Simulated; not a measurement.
The input, for the program:

```yaml
crystal:
  periodic: [false, false, false]
  atoms:
    - {symbol: Ge, position_ang: [0.000056, -0.391153, 2.528569]}
    - {symbol: B, position_ang: [-0.000225, -0.315823, 0.552398]}
    - {symbol: Ge, position_ang: [0.000052, -0.441487, -1.487463]}
    - {symbol: H, position_ang: [0.000117, 1.148462, -1.593503]}
basis:
  gaussian: {orbitals: STO-3G}
magnetization: {spin_polarized: false}
correlation: {method: ccsd, electrons: valence}
accuracy: high
multiplicity: 3
```

```sh
$ dft run in.yaml --threads 1 --pin off --events-out ev --progress --plain --max-ram 2393MiB
```

Problem. What does the program do with this input?

Solution. Refused. The input was made wrong on purpose (unknown input key), so the run isn't a sound calculation of what was asked.
```
Error: YAML parse error: error: line 13 column 1: unknown field `multiplicity`, expected one of crystal, accuracy, basis, kpoints, hamiltonian, magnetization, projection, total_charge, correlation, batch, efield, external_charges, scf, relax, neb, saddle, md, ramp, phonons, dielectric, real_time, elastic, magnetic_configurations, gw, evaluate, workflow, output, checkpoint, execution
  --> <input>:13:1
   |
11 | correlation: {method: ccsd, electrons: valence}
12 | accuracy: high
13 | multiplicity: 3
   | ^ unknown field `multiplicity`, expected one of crystal, accuracy, basis, kpoints, hamiltonian, magnetization, projection, total_charge, correlation, batch, efield, external_charges, scf, relax, neb, saddle, md, ramp, phonons, dielectric, real_time, elastic, magnetic_configurations, gw, evaluate, workflow, output, checkpoint, execution
```

Cost: the CCSD/STO-3G run behind this (4 atoms in its input) lasted 0.03 s of wall time on one thread of Arm Neoverse V2. The host was shared, so the time is rough. The program was a development build.
